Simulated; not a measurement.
Species: CHF₃, charge 0, singlet. CHF3 (SMILES FC(F)F).
B3LYP-D3(BJ)/def2-TZVP minimum from the program:
```xyz
5

C      0.0005     0.0013     0.3394
H      0.0023     0.0053     1.4297
F      0.0060     1.2554    -0.1331
F      1.0843    -0.6338    -0.1277
F     -1.0909    -0.6231    -0.1243
```
Charge 0, spin multiplicity 1.

Total energies in hartree. Radicals and triplets start from unrestricted determinants; spin-orbit coupling is neglected. Cores are frozen in correlated methods. No relativity. For partners of very few electrons the exact lower level stands in for a higher one.

```tsv
species	HF/cc-pVTZ	CCSD(T)/cc-pVTZ	HF/cc-pVQZ	CCSD(T)/cc-pVQZ	CCSD(T)/cc-pVDZ	CCSDT(Q)/cc-pVDZ
1: CHF3 (fluoroform, SMILES FC(F)F)	-336.90522	-337.85191	-336.93258	-337.95980	-337.50634	-337.50830
2: C (triplet)	-37.69157	-37.78076	-37.69331	-37.78654	-37.76038	-37.76071
3: H (doublet)	-0.49981	-0.49981	-0.49995	-0.49995	-0.49928	-0.49928
4: F (doublet)	-99.40552	-99.62036	-99.41377	-99.65026	-99.52757	-99.52776
```

### Question
Work out the enthalpy of formation at 298 K (by atomisation, with harmonic B3LYP-D3(BJ) thermal terms and the atoms' measured values of the G2/97 table; no spin-orbit terms) in kJ/mol: take Hartree-Fock from cc-pVQZ, extrapolate the CCSD(T) correlation energy as X^-3 (X = 3, 4), and add CCSDT(Q) - CCSD(T) in cc-pVDZ. The further terms named in the bracket sum to +0.46392 hartree. 1 hartree = 2625.5 kJ/mol.

### Answer

Species 1: correlation (64·(-1.02722) - 27·(-0.94669))/37 = -1.08599; step -0.00196; E1 = -336.93258 + (-1.08599) + (-0.00196) = -338.02053
Species 2: correlation (64·(-0.09323) - 27·(-0.08919))/37 = -0.09618; step -0.00033; E2 = -37.69331 + (-0.09618) + (-0.00033) = -37.78982
Species 3: correlation (64·(0.00000) - 27·(0.00000))/37 = 0.00000; step +0.00000; E3 = -0.49995 + (0.00000) + (+0.00000) = -0.49995
Species 4: correlation (64·(-0.23649) - 27·(-0.21484))/37 = -0.25229; step -0.00019; E4 = -99.41377 + (-0.25229) + (-0.00019) = -99.66625
+1·E1 -1·E2 -1·E3 -3·E4 +0.46392 = -0.26809 hartree = -703.9 kJ/mol. Measured: -166.3 kcal/mol, -695.9 kJ/mol (Active Thermochemical Tables 1.112 (ions: stationary electron), as tabulated in the package chemicals); atomic spin-orbit terms, which the calculations lack, would raise the computed values. The composite differs from it by -8.0 kJ/mol; core, relativistic and spin-orbit terms are not in it.
